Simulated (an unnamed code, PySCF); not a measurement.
Enthalpy of formation at 298 K: 5 cases among unsaturated hydrocarbons, in kcal/mol, species as SMILES. Set-up: non-relativistic; UHF or UKS for open shells; frozen cores in correlated levels; dispersion terms only where a functional's name holds one; LANL2DZ all-electron up to Ne; 6-31G* and kin with 6d, 5d where marked; spin-orbit terms left out. Ab initio and DFT rows: single points at B3LYP-D3(BJ) geometries (unnamed code), with unscaled harmonic terms from B3LYP/6-31G* (unnamed code) at its own minima, enthalpies of formation by atomisation with measured atoms. The Hartree-Fock reference of C=C/C=C\C is unstable towards a lower, spin-broken solution.

Measured values: Active Thermochemical Tables 1.112 (ions: stationary electron), as tabulated in the package chemicals; CRC Handbook, as tabulated in the package chemicals; they hold spin-orbit and core effects, anharmonicity and other conformers. 

```tsv
species	atoms	measured	error of HF/STO-3G (unnamed code)	error of PBE/LANL2DZ (unnamed code)	error of PBE/6-31G* (unnamed code)	error of MP2/LANL2DZ (unnamed code)	error of B3PW91/6-31G* (5d) (PySCF)	error of r2SCAN-D4/def2-TZVPD (unnamed code + dftd4)	error of B3LYP-D3(BJ)/def2-TZVPD (unnamed code + dftd3)
C1=CC1	7	67.9	92.4	5.3	-20.2	109.7	-3.0	-1.5	0.0
C#CC	7	44.4	87.7	3.0	-13.7	94.0	2.5	1.2	0.0
C=CC [prop-1-ene]	9	4.9	67.9	0.7	-14.0	119.8	-0.1	0.9	-1.2
C/C=C/C	12	-2.7	80.3	0.2	-20.6	161.3	-1.7	0.6	-1.0
C=C/C=C\C	13	19.5	132.4	-1.0	-28.4	183.0	-1.2	-1.2	-1.8
```

| level | cases | mean signed error | mean absolute error | median absolute error | largest absolute error |
|---|---|---|---|---|---|
| HF/STO-3G (unnamed code) | 5 | 92.14 | 92.14 | 87.70 | 132.4 |
| PBE/LANL2DZ (unnamed code) | 5 | 1.64 | 2.04 | 1.00 | 5.3 |
| PBE/6-31G* (unnamed code) | 5 | -19.38 | 19.38 | 20.20 | 28.4 |
| MP2/LANL2DZ (unnamed code) | 5 | 133.56 | 133.56 | 119.80 | 183.0 |
| B3PW91/6-31G* (5d) (PySCF) | 5 | -0.70 | 1.70 | 1.70 | 3.0 |
| r2SCAN-D4/def2-TZVPD (unnamed code + dftd4) | 5 | 0.00 | 1.08 | 1.20 | 1.5 |
| B3LYP-D3(BJ)/def2-TZVPD (unnamed code + dftd3) | 5 | -0.80 | 0.80 | 1.00 | 1.8 |

HF/STO-3G lies above in 5 of 5 cases and within 2 kcal/mol in 0; mean signed error 92.14 kcal/mol, mean absolute 92.14 kcal/mol (82.67 over the 3 cases of up to 9 atoms, 106.35 over the larger). These figures hold for the species listed.

How the rows were picked: cases drawn at random among the computed members of the class that have a tabulated value. The batch they came from held 14 cases of this property in the class: 14 with a tabulated value, 0 with clean coupled cluster alone, 0 with neither, which enter no statistics. The levels are drawn from those run on every case listed, the commonest habits more often. No case is left out for the size of its miss. Left out are saddle points of the reference geometry, anions that the best level run finds unbound, excited spin states, species near biochemistry, 298 K rows of species without real B3LYP wavenumbers, cases with under five habitual levels, runs that failed or that the program found above a lower state of the same kind, table entries that another table contradicts, and a share of species set aside by lot.
